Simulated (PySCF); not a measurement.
# doublet BCl− at 6 levels

Aim: a comparison of 6 runs (UHF/STO-3G, UM06-L/def2-TZVPPD, UPBE0/def2-TZVPPD, USVWN5/def2-TZVPPD, UTPSS/def2-TZVPPD, UCCSD(T)/def2-TZVPPD) of doublet BCl−. The job is set up through a Python script.

The calculation is run with PySCF 2.14.0.

2 further runs of the same task are left out: 2 set aside as unsound or not needed. Runs told in other sessions of the task aren't counted.

## 1. The structure to begin with

The species is BCl− (2 atoms), meant as a doublet with charge -1. As SMILES of the parent species, `[B]Cl`. The shape is that of a GFN2-xTB optimisation. That shape belongs to the parent species and isn't relaxed for this state.

Bond lengths: B1–Cl2 1.579 Å.

## 2. A single-point energy at UHF/STO-3G (run 1)

File run.py:

```python
from pyscf import gto

molecule = gto.Mole()
molecule.atom = '''
B      0.000000     0.000000     0.000000
Cl     0.000000     0.000000     2.982989
'''
molecule.spin = 1
molecule.charge = -1
molecule.unit = 'bohr'
molecule.basis = 'sto-3g'
molecule.max_memory = 1860
molecule.verbose = 4
molecule.build()

mf = molecule.UHF()
mf.conv_tol = 1e-10
mf.kernel()
if not mf.converged:
    mf = mf.newton().run(mf.mo_coeff, mf.mo_occ)

e_tot = mf.e_tot
print(f'total energy: {e_tot:.8f} hartree')
```

Command:

```console
$ OMP_NUM_THREADS=1 python run.py
```

What it wrote:

```text
PySCF version 2.14.0

[INPUT] num. atoms = 2
[INPUT] num. electrons = 23
[INPUT] charge = -1
[INPUT] spin (= nelec alpha-beta = 2S) = 1
[INPUT] symmetry False subgroup None
[INPUT] Mole.unit = bohr
[INPUT] Symbol           X                Y                Z      unit          X                Y                Z       unit  Magmom
[INPUT]  1 B      0.000000000000   0.000000000000   0.000000000000 AA    0.000000000000   0.000000000000   0.000000000000 Bohr   0.0
[INPUT]  2 Cl     0.000000000000   0.000000000000   1.578529799225 AA    0.000000000000   0.000000000000   2.982989000000 Bohr   0.0

nuclear repulsion = 28.4949089654705
number of shells = 8
number of NR pGTOs = 42
number of NR cGTOs = 14
basis = sto-3g
ecp = {}

[... 18 lines left out ...]
[... the frontier-level lines of each cycle are left out ...]
[... 36 lines left out ...]
converged SCF energy = -478.586999107829  <S^2> = 0.75401189  2S+1 = 2.0040079
total energy: -478.58699911 hartree
```

It took 0.62 s on 1 thread of Arm Neoverse V2, shared host; peak memory 0.12 GiB.

## 3. A single-point energy at UM06-L/def2-TZVPPD (run 2)

File calc.py:

```python
from pyscf import gto, dft

molecule = gto.Mole()
molecule.atom = '''
B      0.000000     0.000000     0.000000
Cl     0.000000     0.000000     2.982989
'''
molecule.unit = 'bohr'
molecule.max_memory = 1860
molecule.verbose = 3
molecule.spin = 1
molecule.basis = 'def2-tzvppd'
molecule.charge = -1
molecule.build()

myscf = dft.UKS(molecule)
myscf.xc = 'm06-l'
myscf.conv_tol = 1e-10
myscf.grids.level = 5
myscf.kernel()
if not myscf.converged:
    myscf = myscf.newton().run(myscf.mo_coeff, myscf.mo_occ)

e_final = myscf.e_tot
print('E(%s) = %.9f' % ('M06-L', e_final))
```

Command:

```console
$ OMP_NUM_THREADS=1 python calc.py
```

What it wrote:

```text
WARN: HOMO -0.0975937787069348 >= LUMO -0.0975937787069284

converged SCF energy = -484.956671535362  <S^2> = 0.76011212  2S+1 = 2.0100867
E(M06-L) = -484.956671535
```

Wall time 24 s (1 thread of Arm Neoverse V2, shared host); peak memory 0.46 GiB.

Run 3 isn't shown in full; the table further down has it.

## 4. The energy at USVWN5/def2-TZVPPD (run 4)

File calc.py:

```python
from pyscf import gto, dft

mol = gto.M(
    atom='''
B    0.000000   0.000000   0.000000
Cl   0.000000   0.000000   1.578530
''',
    charge=-1,
    verbose=3,
    spin=1,
    basis='def2-tzvppd',
    max_memory=1860,
)

mf = dft.UKS(mol)
mf.xc = 'svwn'
mf.grids.level = 5
mf.conv_tol = 1e-10
mf.kernel()
if not mf.converged:
    mf = mf.newton().run(mf.mo_coeff, mf.mo_occ)

e_final = mf.e_tot
print('E = %.10f Eh' % e_final)
```

Command:

```console
$ OMP_NUM_THREADS=1 python calc.py
```

What it wrote:

```text
converged SCF energy = -483.211301117228  <S^2> = 0.75462193  2S+1 = 2.0046166
E = -483.2113011172 Eh
```

Wall time 6.9 s (1 thread of Arm Neoverse V2, shared host); peak memory 0.27 GiB.

Run 5 isn't shown in full; the table further down has it.

## 5. A single-point energy at UCCSD(T)/def2-TZVPPD (run 6)

File geometry.xyz:

```xyz
2
BCl
B      0.000000     0.000000     0.000000
Cl     0.000000     0.000000     1.578530
```

File input.py:

```python
from pyscf import gto, scf, cc

mol = gto.Mole()
mol.atom = 'geometry.xyz'
mol.max_memory = 1860
mol.charge = -1
mol.basis = 'def2-tzvppd'
mol.verbose = 3
mol.spin = 1
mol.build()

hf = scf.UHF(mol)
hf.conv_tol = 1e-10
hf.kernel()
if not hf.converged:
    hf = hf.newton().run(hf.mo_coeff, hf.mo_occ)

mycc = cc.CCSD(hf, frozen=6)
mycc.kernel()
e_t = mycc.ccsd_t()
etot = mycc.e_tot + e_t
print('E(%s) = %.9f' % ('CCSD(T)', etot))
```

Command:

```console
$ OMP_NUM_THREADS=1 python input.py
```

What it wrote:

```text
converged SCF energy = -484.095055882071  <S^2> = 0.77755178  2S+1 = 2.0273646
E(UCCSD) = -484.3987008232024  E_corr = -0.3036449411311825
UCCSD(T) correction = -0.0146360837155389
E(CCSD(T)) = -484.413336907
```

Wall time 58 s (1 thread of Arm Neoverse V2, shared host); peak memory 2.1 GiB.

## 6. All runs side by side

```
run                 level  integration grid  frozen core orbitals  energy (Eh)  HOMO energy (eV)  LUMO energy (eV)   ⟨S²⟩  wall time
  1            UHF/STO-3G                 –                     –  -478.586999              6.01             18.80  0.754     0.62 s
  2    UM06-L/def2-TZVPPD                 5                     –  -484.956672              3.46              3.54  0.760       24 s
  3     UPBE0/def2-TZVPPD                 5                     –  -484.784442              2.47              3.71  0.758       11 s
  4    USVWN5/def2-TZVPPD                 5                     –  -483.211301              3.31              3.32  0.755      6.9 s
  5     UTPSS/def2-TZVPPD                 5                     –  -485.000106              3.29              3.39  0.758       24 s
  6  UCCSD(T)/def2-TZVPPD                 –                     6  -484.413337              0.04              4.62  0.778       58 s
```

## 7. Outcome

| quantity | value |
| --- | --- |
| run 6: total energy | -484.41334 Eh |
| run 6: HOMO energy (Hartree–Fock orbitals) (highest over α and β) | 0.04 eV |
| run 6: LUMO energy (Hartree–Fock orbitals) (lowest over α and β) | 4.62 eV |
| run 6: correlation energy (6 core orbitals frozen) | -318.3 mEh |
| run 6: (T) correction | -14.64 mEh |
| run 6: ⟨S²⟩ of the reference determinant | 0.778 |
| run 6: T1 diagnostic | 0.019 |

What this shows: Totals of different functionals can't be ranked against each other. In all runs the HOMO lies above zero, from self-interaction, a short basis or an electron that isn't bound. In run 1 the basis is minimal, so the values are rough. All runs together took 2.1 min, the longest 58 s.
